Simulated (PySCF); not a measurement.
# From a raw peak list to a structure

Formula C₅H₇N. The spectrum was simulated from the full spin Hamiltonian at 500 MHz with 1.2 Hz Lorentzian lines, from shifts rounded to 0.01 ppm and J to 0.1 Hz, couplings under 1 Hz left out.

Maxima in ppm (height), grouped by integral:
2H: 6.545 (19), 6.540 (27), 6.535 (21)
2H: 6.355 (21), 6.350 (27), 6.345 (19)
3H: 3.750 (100)

PySCF calculation with shieldings: GIAO PBE0/pcSseg-1, J couplings at B3LYP/pcJ-1 (spin–dipole term only in couplings to heteroatoms) and GFN2-xTB geometry; a single conformation, gas phase, non-relativistic, rapidly exchanging positions averaged.

Shifts are taken against calculated references (same method and geometry level): ¹H (31.72 ppm) against TMS.

Problem. Analyse the multiplets.

Solution. ¹H NMR (500 MHz, computed): δ 6.54 (m, 2H), 6.35 (m, 2H), 3.75 (s, 3H). These are first-order names from the parameters used; overlap and second-order distortion can hide them in the list.

Problem. What is the compound?

Solution. SMILES Cn1cccc1.

Atom-mapped SMILES (the numbers label the heavy atoms): `[CH3:1][n:2]1[cH:3][cH:4][cH:5][cH:6]1`. Each H is labelled by its parent atom.

δ 6.54: H(C3)/H(C6), hydrogen on an aromatic CH next to a ring nitrogen, coupled to H(C4)/H(C5) (3.4 Hz), H(C4)/H(C5) (1.3 Hz). δ 6.35: H(C4)/H(C5), hydrogen on an aromatic CH, coupled to H(C3)/H(C6) (3.4 Hz), H(C3)/H(C6) (1.3 Hz). δ 3.75: H(C1), hydrogen on a methyl carbon bonded to N.

This is the structure that produced the data.

Multiplet labels drop couplings under 1 Hz and merge nearly equal ones. Couplings among chemically equivalent protons are left out too, so labels in AA′BB′ or AA′XX′ sets are apparent multiplicities. Unscaled 3J(H,H) at this level run about 10 % above measured values.

Wall-clock times with 13 atoms in the input: PBE0/pcSseg-1 NMR shielding, 12 s; B3LYP/pcJ-1 indirect spin-spin coupling, 30 s. They ran on one thread (processor not recorded). Each time covers all that its run computed.
